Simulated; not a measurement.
## What a trial cell of Nb₃Te relaxes into

These are results of an electronic-structure code, DFT PBE, scalar-relativistic, plane waves, PAW, not measurements. Cutoff 420 eV, Γ-centred k mesh, Gaussian smearing, no spin polarisation in the final step.

Nb₃Te was placed on the ReO3 structure type (Pm-3m, No. 221), with Te in place of Re, Nb in place of O, at a guessed volume.

```
Nb Te
1.0
     4.36771    0.00000    0.00000
     0.00000    4.36771    0.00000
     0.00000    0.00000    4.36771
Nb Te
3 1
Direct
  0.50000 0.00000 0.00000
  0.00000 0.50000 0.00000
  0.00000 0.00000 0.50000
  0.00000 0.00000 0.00000
```

Cell and atoms relax at zero pressure; the relaxation can't lower the symmetry of the start. After a coarse first stage the cell is made exact in the group found at 0.06 Å.

Energies over the elements count from the elements' standard structures at the same level, with no empirical corrections.

Problem. Which crystal results?

Solution. It keeps Pm-3m (No. 221). The result has the ReO3 structure. Conventional cell: a = 5.113 Å. Nb is coordinated by 2 Te at 2.56 Å; Te is coordinated by 6 Nb at 2.56 Å.

```cif
data_structure
_symmetry_space_group_name_H-M 'Pm-3m'
_symmetry_Int_Tables_number 221
_cell_length_a 5.1128
_cell_length_b 5.1128
_cell_length_c 5.1128
_cell_angle_alpha 90.000
_cell_angle_beta 90.000
_cell_angle_gamma 90.000
_cell_volume 133.65
loop_
_atom_site_label
_atom_site_type_symbol
_atom_site_symmetry_multiplicity
_atom_site_Wyckoff_symbol
_atom_site_fract_x
_atom_site_fract_y
_atom_site_fract_z
_atom_site_occupancy
Nb1 Nb 3 d 0.50000 0.00000 0.00000 1
Te1 Te 1 a 0.00000 0.00000 0.00000 1
```

Problem. What are its volume, energy, density and gap?

Solution. The volume per atom is 33.41 Å³ and the density is 5.05 g/cm³. The energy over the elements is 2.33 eV/atom and the gap on the 10×10×10 mesh is 0 eV (a metal).

The final run used a 10×10×10 mesh on its 4-atom cell and 0.10 eV smearing. The k mesh leaves about 4 meV/atom of noise in metals. Spin–orbit coupling is left out. Symmetry constrained the relaxation, so the result can be a saddle point.

Cost: 3 runs of about 1.7 core-minutes in all, on Intel Xeon Platinum 8259CL (Skylake/Cascade Lake) (shared hosts).